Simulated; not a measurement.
Energy profile

The step: CH₂O₃ ([O][C]([OH])[OH]) + H₂O → CH₂O₃ ([O][C]([OH])[OH]) + H₂O; bonds formed: H1–O7, O5–H6; bonds broken: H1–O2, H6–O7 (atoms numbered as in the saddle structure below).

```
9
angstrom
H 0.3867 -1.2252 -0.1871
O -0.5368 -0.6766 -0.9002
C -0.6633 0.4416 -0.3474
O -1.5691 1.2674 -0.8525
O 0.0125 0.8332 0.6525
H 0.7609 -0.1758 0.8791
O 1.1243 -1.2592 0.6930
H -1.5488 2.0723 -0.3201
H 2.0336 -1.2777 0.3828
```

Electronic energies by CCSD(T) at an estimated basis limit (MP2 extrapolated from triple and quadruple zeta, plus CCSD(T) − MP2 in triple zeta), on PBE0-D4/def2-TZVP structures; CH$_{4}$O$_{4}$, closed shell; no counterpoise correction. Program: an electronic-structure code. Basis: def2-TZVPP and def2-QZVPP. Cores are frozen in the correlated methods. Extrapolation: Hartree–Fock as exp(−7.88 √X), correlation as X^−2.97.

(1) Give the profile in kJ/mol, counted from the separated reactants. (Judge from chemistry; the value comes from the calculation.)

T1 diagnostic: at most 0.015.

## Answers

(1) By the calculation:
```tsv
point	kJ/mol
separated: CH$_{2}$O$_{3}$ (linked as [O][C]([OH])[OH]; H1, O2, C3, O4, O5, H8; singlet) + H$_{2}$O (H6, O7, H9; singlet)	0.0
start structure	-46.4
saddle	16.4
end structure	-41.6
separated: H$_{2}$O (H1, O7, H9; singlet) + CH$_{2}$O$_{3}$ (linked as [O][C]([OH])[OH]; O2, C3, O4, O5, H6, H8; singlet)	7.1
```

For scale, one of the runs: CCSD(T)/def2-TZVPP, 211 basis functions, launched by `dft run in.yaml --threads 4 --pin off --events-out ev --progress --plain --max-ram 9574MiB`. The run took 2.4 min on 4 CPU threads of an Arm Neoverse N1 (shared host), with 3.4 GiB of host memory at its peak.
